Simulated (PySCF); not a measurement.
Compound: C3H8FN.
Atom-mapped SMILES: `[CH3:1][C@H:2]([NH2:3])[CH2:4][F:5]` (hydrogens: H6, H7, H8 on C1; H9 on C2; H10, H11 on N3; H12, H13 on C4)

Method: PBE0-D3(BJ)/def2-SVP geometry optimisation, gas phase in PySCF 2.14.0; density fitting, grid level 1; the optimiser is geomeTRIC in internal coordinates, started from an MMFF94s structure.

Step 0: E = -7434.6806 eV
```
atom  x, y, z in Å  |  force x, y, z in eV/Å
C1     -1.0886   -0.7278   -0.0523    0.309  -0.417  -0.075
C2      0.2312   -0.1270    0.4289   -0.812   0.785  -0.343
N3     -0.0129    1.1980    1.0177    0.638  -0.061  -0.283
C4      1.2383   -0.0372   -0.7257   -0.319   0.034   0.786
F5      0.7288    0.7515   -1.7141   -0.264   0.366  -0.400
H6     -1.7964   -0.8362    0.7770   -0.076   0.002   0.165
H7     -0.9259   -1.7228   -0.4804   -0.105  -0.280  -0.132
H8     -1.5606   -0.1042   -0.8198    0.048   0.150  -0.118
H9      0.6497   -0.7730    1.2087    0.258  -0.182   0.113
H10    -0.8154    1.1576    1.6447    0.094  -0.056  -0.049
H11    -0.2738    1.8423    0.2671    0.020  -0.120   0.095
H12     2.1854    0.4026   -0.3978    0.203   0.125   0.222
H13     1.4400   -1.0237   -1.1541    0.005  -0.348   0.019
```

Step 1: E = -7434.7203 eV
```
atom  x, y, z in Å  |  force x, y, z in eV/Å
C1     -1.1093   -0.7582   -0.0848   -0.130   0.134  -0.219
C2      0.1843   -0.1047    0.3808    0.188   0.040   0.687
N3      0.0639    1.1977    1.0221   -0.313  -0.036  -0.206
C4      1.2016   -0.0045   -0.7274    0.478  -0.484   0.115
F5      0.7295    0.7077   -1.8009   -0.202   0.127   0.003
H6     -1.8630   -0.7712    0.7175    0.037  -0.013   0.021
H7     -0.9547   -1.7980   -0.4259    0.032   0.125   0.052
H8     -1.5179   -0.1847   -0.9300   -0.115  -0.026  -0.045
H9      0.6254   -0.7569    1.1626    0.139  -0.074  -0.263
H10    -0.6359    1.1407    1.7589   -0.010   0.080   0.064
H11    -0.3036    1.8651    0.3450   -0.021   0.079  -0.042
H12     2.1158    0.4894   -0.3521   -0.111   0.003  -0.022
H13     1.4639   -1.0224   -1.0657    0.030   0.046  -0.145
```

**Question.** Estimate the geometry and energy of step 2. (The exact step hangs on the optimiser's Hessian estimate; all steps are aligned on step 1, rigid shifts and turns removed.)

**Answer.** E = -7434.7511 eV, largest force 0.266 eV/Å
```
atom  x, y, z in Å  |  force x, y, z in eV/Å
C1     -1.1052   -0.7448   -0.0843   -0.017  -0.012  -0.078
C2      0.1979   -0.1131    0.3980   -0.078   0.063   0.246
N3      0.0426    1.2001    1.0129   -0.002  -0.038  -0.145
C4      1.2149   -0.0252   -0.7184    0.070  -0.041   0.113
F5      0.7046    0.7163   -1.7573   -0.027   0.107  -0.144
H6     -1.8531   -0.7653    0.7230    0.013  -0.022   0.021
H7     -0.9493   -1.7787   -0.4296   -0.023  -0.032  -0.010
H8     -1.5255   -0.1700   -0.9253    0.030   0.004   0.040
H9      0.6516   -0.7781    1.1577   -0.018   0.018  -0.006
H10    -0.6578    1.1616    1.7519    0.046  -0.033  -0.019
H11    -0.3246    1.8541    0.3197    0.049  -0.061  -0.009
H12     2.1267    0.4721   -0.3505    0.008   0.013  -0.003
H13     1.4773   -1.0290   -1.0978   -0.051   0.033  -0.005
```

The energy changes by -0.0308 eV. The first-order estimate −F·Δx gives -0.0625 eV and the mean of the old and new forces, exact on a quadratic surface, -0.0301 eV. The step makes an angle of 60° with the force vector and moves no atom by more than 0.051 Å.

The cost below is that of the whole optimisation. On an Arm Neoverse V1 with one thread, no GPU, shared host, this took 30 s wall and 0.45 GiB of memory at its peak.
